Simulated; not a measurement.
# SiH3NCl radical: geometry optimisation

Aim: relax SiH3NCl radical at this level.

Program: an electronic-structure code. Level of theory: UKS wB97M-V/def2-SVP. These are calculated values, not measurements.

### Step 1. The system as given

SMILES `N[SiH]Cl`, 6 atoms, charge 0, spin multiplicity 2.

Atoms are counted from 1 here; the program's logs count them from 0.

Bond lengths: N1–Si2 1.744 Å, N1–H4 1.024 Å, N1–H5 1.024 Å, Si2–Cl3 2.104 Å, Si2–H6 1.517 Å. Angles: Si2–N1–H4 118.6°, Si2–N1–H5 120.5°, H4–N1–H5 111.1°, N1–Si2–Cl3 108.0°, N1–Si2–H6 104.9°, Cl3–Si2–H6 109.3°.

Geometry (Å):

```
N    -0.4857    0.2559   -0.7170
Si    0.0829   -0.2972    0.8361
Cl    1.5938   -1.7230    0.5059
H    -0.9406    1.1718   -0.7755
H    -0.8959   -0.4029   -1.3846
H     0.6875    0.9315    1.4890
```

### Step 2. Relaxation

File input.yaml:

```yaml
crystal:
  periodic: [false, false, false]
  atoms:
    - { symbol: "N", position_ang: [-0.485736, 0.255885, -0.717045] }
    - { symbol: Si, position_ang: [0.082944, -0.29716, 0.836088] }
    - { symbol: Cl, position_ang: [1.593849, -1.722954, 0.505902] }
    - { symbol: H, position_ang: [-0.940643, 1.171776, -0.77551] }
    - { symbol: H, position_ang: [-0.895881, -0.402924, -1.384632] }
    - { symbol: H, position_ang: [0.687467, 0.931478, 1.488996] }
magnetization:
  spin_polarized: true
  initial_magnetization: 1
basis:
  gaussian: { orbitals: def2-SVP }
hamiltonian:
  xc: { name: wB97M-V }
output:
  forces: true
relax:
  f_tol: 0.003
  max_steps: 120
```

Launch:

```sh
$ dft run input.yaml --threads 1 --pin off --max-ram 2560MiB --backend cpu --events-out ev --progress --plain --runs-dir out
```

Log:

```text
Warning: RAYON_NUM_THREADS=1 ignored (pool sized by the plan → 1); use --threads N
The last accepted step is kept in <dir> (removed where the run ends without a failure and the disk answers)
Engine: dft, aarch64-unknown-linux-gnu
Functional definition: wB97M-V
  parameter omega = 0.3/bohr
  parameter cx = 0.15
  parameter cx01 = 1.007
  parameter cx10 = 0.259
  parameter css00 = 0.443
  parameter css04 = -1.437
  parameter css10 = -4.535
  parameter css20 = -3.390
  parameter css43 = 4.278
  parameter cos00 = 1.000
  parameter cos10 = 1.358
  parameter cos20 = 2.924
  parameter cos21 = -8.812
  parameter cos60 = -1.390
  parameter cos61 = 9.142
  parameter b = 6.0
  parameter c = 0.01
  gx(w, u) = 1 - cx + cx01*u + cx10*w
  gss(w, u) = css00 + css04*u^4 + css10*w + css20*w^2 + css43*w^4*u^3
  gos(w, u) = cos00 + cos10*w + (cos20 + cos21*u)*w^2 + (cos60 + cos61*u)*w^6
  exchange = spin_sum(e_x_unif_sr(omega)*gx(b97_w, b97_u_x)) + cx*exact_x_sr(omega) + exact_x_lr(omega)
  correlation = spin_sum(e_c_pw_mod_same_spin*gss(b97_w, b97_u_same))
      + integral(e_c_pw_mod_opposite_spin*gos(b97_w_opposite, b97_u_opposite)) + vv10(b, c)
670 factors; integrals over basis functions are off by at most 2.1e-4 eV
231 factors; integrals over basis functions are off by at most 4.8e-7 eV
mean field evaluation 1: about -21926.8082 eV, gradient 2.9e1 eV
mean field evaluation 2: about -21926.5411 eV, gradient 3.0e1 eV
mean field evaluation 4: about -21930.2538 eV, gradient 7.5e-1 eV
mean field evaluation 8: about -21930.2654 eV, gradient 2.4e-2 eV
mean field evaluation 16: about -21930.2654 eV, gradient 6.7e-5 eV
mean field -21930.26539324 eV, -805.9223883340 hartree, gradient 2.5e-5 eV, S^2 0.751896; 0 other end points of the search recorded, 0 dependent functions left out
the calculation of the forces begins
reference -21930.26542537 eV, -805.9223895146 hartree; 21, 20 occupied and 44, 45 virtual orbitals, 670 factors
relax step   1: F+E_penalty+E_count = -21930.26539324 eV  Δ(F+E_penalty+E_count) = +0.000e0 eV  max|allowed force component| = 3.161e-1 eV/Å  Δτ_max = 0.0000 Å  (28 SCF iters, accepted)
these checks for a lower state are left out or cut short: starts, cluster_reference, orbital_swaps, neighbouring_geometries, increment
670 factors; integrals over basis functions are off by at most 2.0e-4 eV
231 factors; integrals over basis functions are off by at most 4.7e-7 eV
mean field -21930.27712001 eV, -805.9228192846 hartree, gradient 2.2e-5 eV, S^2 0.751791; 0 other end points of the search recorded, 0 dependent functions left out
the calculation of the forces begins
reference -21930.27715205 eV, -805.9228204620 hartree; 21, 20 occupied and 44, 45 virtual orbitals, 670 factors
relax step   2: F+E_penalty+E_count = -21930.27712001 eV  Δ(F+E_penalty+E_count) = -1.173e-2 eV  max|allowed force component| = 1.856e-1 eV/Å  Δτ_max = 0.0173 Å  (30 SCF iters, accepted)
these checks for a lower state are left out or cut short: starts, cluster_reference, orbital_swaps, neighbouring_geometries, increment
670 factors; integrals over basis functions are off by at most 2.0e-4 eV
231 factors; integrals over basis functions are off by at most 4.7e-7 eV
mean field -21930.27924199 eV, -805.9228972659 hartree, gradient 2.1e-5 eV, S^2 0.751735; 0 other end points of the search recorded, 0 dependent functions left out
the calculation of the forces begins
reference -21930.27927400 eV, -805.9228984424 hartree; 21, 20 occupied and 44, 45 virtual orbitals, 670 factors
relax step   3: F+E_penalty+E_count = -21930.27924199 eV  Δ(F+E_penalty+E_count) = -2.122e-3 eV  max|allowed force component| = 5.913e-2 eV/Å  Δτ_max = 0.0103 Å  (31 SCF iters, accepted)
these checks for a lower state are left out or cut short: starts, cluster_reference, orbital_swaps, neighbouring_geometries, increment
670 factors; integrals over basis functions are off by at most 2.1e-4 eV
231 factors; integrals over basis functions are off by at most 4.7e-7 eV
mean field evaluation 32: about -21930.2798 eV, gradient 2.7e-2 eV
mean field -21930.27983221 eV, -805.9229189561 hartree, gradient 2.1e-5 eV, S^2 0.751719; 0 other end points of the search recorded, 0 dependent functions left out
the calculation of the forces begins
reference -21930.27986423 eV, -805.9229201328 hartree; 21, 20 occupied and 44, 45 virtual orbitals, 670 factors
relax step   4: F+E_penalty+E_count = -21930.27983221 eV  Δ(F+E_penalty+E_count) = -5.902e-4 eV  max|allowed force component| = 2.305e-2 eV/Å  Δτ_max = 0.0131 Å  (30 SCF iters, accepted)
these checks for a lower state are left out or cut short: starts, cluster_reference, orbital_swaps, neighbouring_geometries, increment
670 factors; integrals over basis functions are off by at most 2.1e-4 eV
231 factors; integrals over basis functions are off by at most 4.7e-7 eV
mean field -21930.28062435 eV, -805.9229480667 hartree, gradient 2.4e-5 eV, S^2 0.751671; 0 other end points of the search recorded, 0 dependent functions left out
the calculation of the forces begins
reference -21930.28065644 eV, -805.9229492461 hartree; 21, 20 occupied and 44, 45 virtual orbitals, 670 factors
relax step   5: F+E_penalty+E_count = -21930.28062435 eV  Δ(F+E_penalty+E_count) = -7.921e-4 eV  max|allowed force component| = 1.160e-1 eV/Å  Δτ_max = 0.0355 Å  (30 SCF iters, accepted)
these checks for a lower state are left out or cut short: starts, cluster_reference, orbital_swaps, neighbouring_geometries, increment
670 factors; integrals over basis functions are off by at most 2.1e-4 eV
231 factors; integrals over basis functions are off by at most 4.7e-7 eV
mean field -21930.28093318 eV, -805.9229594162 hartree, gradient 2.2e-5 eV, S^2 0.751641; 0 other end points of the search recorded, 0 dependent functions left out
the calculation of the forces begins
reference -21930.28096530 eV, -805.9229605963 hartree; 21, 20 occupied and 44, 45 virtual orbitals, 670 factors
relax step   6: F+E_penalty+E_count = -21930.28093318 eV  Δ(F+E_penalty+E_count) = -3.088e-4 eV  max|allowed force component| = 9.258e-2 eV/Å  Δτ_max = 0.0211 Å  (31 SCF iters, accepted)
these checks for a lower state are left out or cut short: starts, cluster_reference, orbital_swaps, neighbouring_geometries, increment
670 factors; integrals over basis functions are off by at most 2.2e-4 eV
231 factors; integrals over basis functions are off by at most 4.7e-7 eV
mean field -21930.28117002 eV, -805.9229681198 hartree, gradient 2.2e-5 eV, S^2 0.751605; 0 other end points of the search recorded, 0 dependent functions left out
the calculation of the forces begins
reference -21930.28120221 eV, -805.9229693029 hartree; 21, 20 occupied and 44, 45 virtual orbitals, 670 factors
relax step   7: F+E_penalty+E_count = -21930.28117002 eV  Δ(F+E_penalty+E_count) = -2.368e-4 eV  max|allowed force component| = 1.201e-1 eV/Å  Δτ_max = 0.0344 Å  (30 SCF iters, accepted)
these checks for a lower state are left out or cut short: starts, cluster_reference, orbital_swaps, neighbouring_geometries, increment
670 factors; integrals over basis functions are off by at most 2.2e-4 eV
231 factors; integrals over basis functions are off by at most 4.8e-7 eV
mean field -21930.28119802 eV, -805.9229691487 hartree, gradient 2.7e-5 eV, S^2 0.751545; 0 other end points of the search recorded, 0 dependent functions left out
the calculation of the forces begins
reference -21930.28123026 eV, -805.9229703337 hartree; 21, 20 occupied and 44, 45 virtual orbitals, 670 factors
relax step   8: F+E_penalty+E_count = -21930.28119802 eV  Δ(F+E_penalty+E_count) = -2.800e-5 eV  max|allowed force component| = 1.037e-1 eV/Å  Δτ_max = 0.0254 Å  (30 SCF iters, accepted)
these checks for a lower state are left out or cut short: starts, cluster_reference, orbital_swaps, neighbouring_geometries, increment
670 factors; integrals over basis functions are off by at most 2.2e-4 eV
231 factors; integrals over basis functions are off by at most 4.8e-7 eV
mean field -21930.28122351 eV, -805.9229700856 hartree, gradient 1.3e-5 eV, S^2 0.751528; 0 other end points of the search recorded, 0 dependent functions left out
the calculation of the forces begins
reference -21930.28125576 eV, -805.9229712707 hartree; 21, 20 occupied and 44, 45 virtual orbitals, 670 factors
relax step   9: F+E_penalty+E_count = -21930.28122351 eV  Δ(F+E_penalty+E_count) = -2.550e-5 eV  max|allowed force component| = 8.612e-2 eV/Å  Δτ_max = 0.0074 Å  (30 SCF iters, accepted)
these checks for a lower state are left out or cut short: starts, cluster_reference, orbital_swaps, neighbouring_geometries, increment
670 factors; integrals over basis functions are off by at most 2.2e-4 eV
231 factors; integrals over basis functions are off by at most 4.8e-7 eV
mean field evaluation 64: about -21930.2815 eV, gradient 7.4e-4 eV
mean field -21930.28147888 eV, -805.9229794703 hartree, gradient 1.1e-5 eV, S^2 0.751553; 0 other end points of the search recorded, 0 dependent functions left out
the calculation of the forces begins
reference -21930.28151112 eV, -805.9229806551 hartree; 21, 20 occupied and 44, 45 virtual orbitals, 670 factors
relax step  10: F+E_penalty+E_count = -21930.28147888 eV  Δ(F+E_penalty+E_count) = -2.554e-4 eV  max|allowed force component| = 2.121e-2 eV/Å  Δτ_max = 0.0087 Å  (30 SCF iters, accepted)
these checks for a lower state are left out or cut short: starts, cluster_reference, orbital_swaps, neighbouring_geometries, increment
670 factors; integrals over basis functions are off by at most 2.2e-4 eV
231 factors; integrals over basis functions are off by at most 4.8e-7 eV
mean field -21930.28150255 eV, -805.9229803399 hartree, gradient 1.8e-5 eV, S^2 0.751545; 0 other end points of the search recorded, 0 dependent functions left out
the calculation of the forces begins
reference -21930.28153479 eV, -805.9229815248 hartree; 21, 20 occupied and 44, 45 virtual orbitals, 670 factors
relax step  11: F+E_penalty+E_count = -21930.28150255 eV  Δ(F+E_penalty+E_count) = -2.366e-5 eV  max|allowed force component| = 1.006e-2 eV/Å  Δτ_max = 0.0057 Å  (28 SCF iters, accepted)
these checks for a lower state are left out or cut short: starts, cluster_reference, orbital_swaps, neighbouring_geometries, increment
670 factors; integrals over basis functions are off by at most 2.2e-4 eV
231 factors; integrals over basis functions are off by at most 4.8e-7 eV
mean field -21930.28150794 eV, -805.9229805381 hartree, gradient 2.2e-5 eV, S^2 0.751544; 0 other end points of the search recorded, 0 dependent functions left out
the calculation of the forces begins
reference -21930.28154019 eV, -805.9229817231 hartree; 21, 20 occupied and 44, 45 virtual orbitals, 670 factors
relax step  12: F+E_penalty+E_count = -21930.28150794 eV  Δ(F+E_penalty+E_count) = -5.394e-6 eV  max|allowed force component| = 3.898e-3 eV/Å  Δτ_max = 0.0015 Å  (25 SCF iters, accepted)
these checks for a lower state are left out or cut short: starts, cluster_reference, orbital_swaps, neighbouring_geometries, increment
670 factors; integrals over basis functions are off by at most 2.2e-4 eV
231 factors; integrals over basis functions are off by at most 4.8e-7 eV
mean field -21930.28150925 eV, -805.9229805863 hartree, gradient 2.0e-5 eV, S^2 0.751542; 0 other end points of the search recorded, 0 dependent functions left out
the calculation of the forces begins
reference -21930.28154150 eV, -805.9229817714 hartree; 21, 20 occupied and 44, 45 virtual orbitals, 670 factors
relax step  13: F+E_penalty+E_count = -21930.28150925 eV  Δ(F+E_penalty+E_count) = -1.313e-6 eV  max|allowed force component| = 3.716e-3 eV/Å  Δτ_max = 0.0009 Å  (25 SCF iters, accepted)
these checks for a lower state are left out or cut short: starts, cluster_reference, orbital_swaps, neighbouring_geometries, increment
670 factors; integrals over basis functions are off by at most 2.2e-4 eV
231 factors; integrals over basis functions are off by at most 4.8e-7 eV
mean field -21930.28151057 eV, -805.9229806348 hartree, gradient 1.8e-5 eV, S^2 0.751542; 0 other end points of the search recorded, 0 dependent functions left out
the calculation of the forces begins
reference -21930.28154282 eV, -805.9229818199 hartree; 21, 20 occupied and 44, 45 virtual orbitals, 670 factors
relax step  14: F+E_penalty+E_count = -21930.28151057 eV  Δ(F+E_penalty+E_count) = -1.318e-6 eV  max|allowed force component| = 1.234e-3 eV/Å  Δτ_max = 0.0009 Å  (24 SCF iters, accepted)
670 factors; integrals over basis functions are off by at most 2.2e-4 eV
231 factors; integrals over basis functions are off by at most 4.8e-7 eV
mean field evaluation 96: about -21930.2815 eV, gradient 7.1e-3 eV
mean field -21930.28151057 eV, -805.9229806348 hartree, gradient 1.8e-5 eV, S^2 0.751542; 1 other end points of the search recorded, 0 dependent functions left out
the calculation of the forces begins
reference -21930.28154282 eV, -805.9229818199 hartree; 21, 20 occupied and 44, 45 virtual orbitals, 670 factors
Total energy: -21930.28154282 eV, -805.9229818199 hartree
Atom 0 at    -0.546425     0.225681    -0.678161 Å, force     0.000261    -0.001109     0.000638 eV/Å
Atom 1 at     0.086215    -0.318874     0.826196 Å, force    -0.000748    -0.000437    -0.001234 eV/Å
Atom 2 at     1.641824    -1.676323     0.501169 Å, force     0.000227    -0.000102     0.000080 eV/Å
Atom 3 at    -0.807528     1.195378    -0.821638 Å, force    -0.000138     0.000801    -0.000182 eV/Å
Atom 4 at    -0.969135    -0.394016    -1.360206 Å, force     0.000143     0.000229     0.000405 eV/Å
Atom 5 at     0.637050     0.904255     1.486439 Å, force     0.000255     0.000618     0.000293 eV/Å
Dipole moment:    -0.436813     0.302630    -0.213334 e Å
```

Wall time 2.1 min (1 thread of Arm Neoverse V2, shared host); peak memory 0.28 GiB.

The steps of the relaxation:

```csv
step,energy from step 1 (eV),largest force component (eV/Å)
1,0.0000,0.3161
2,-0.0117,0.1856
3,-0.0138,0.0591
4,-0.0144,0.0231
5,-0.0152,0.1160
6,-0.0155,0.0926
7,-0.0158,0.1201
8,-0.0158,0.1037
9,-0.0158,0.0861
10,-0.0161,0.0212
11,-0.0161,0.0101
12,-0.0161,0.0039
13,-0.0161,0.0037
14,-0.0161,0.0012
```

Bonds that changed most:

```csv
bond,before (Å),after (Å),change (Å)
N1–Si2,1.744,1.720,-0.024
Si2–H6,1.517,1.495,-0.022
Si2–Cl3,2.104,2.090,-0.013
N1–H4,1.024,1.014,-0.010
N1–H5,1.024,1.014,-0.010
```

### Step 3. What came out

| quantity | value |
| --- | --- |
| energy gained | 0.0161 eV |
| root mean square move | 0.083 Å |
| dipole moment | 2.75 D |

**Reading.** Bond lengths: N1–Si2 1.720 Å, N1–H4 1.014 Å, N1–H5 1.014 Å, Si2–Cl3 2.090 Å, Si2–H6 1.495 Å. Angles: Si2–N1–H4 121.4°, Si2–N1–H5 123.2°, H4–N1–H5 112.4°, N1–Si2–Cl3 110.1°, N1–Si2–H6 105.2°, Cl3–Si2–H6 109.0°. No frequencies were computed here.
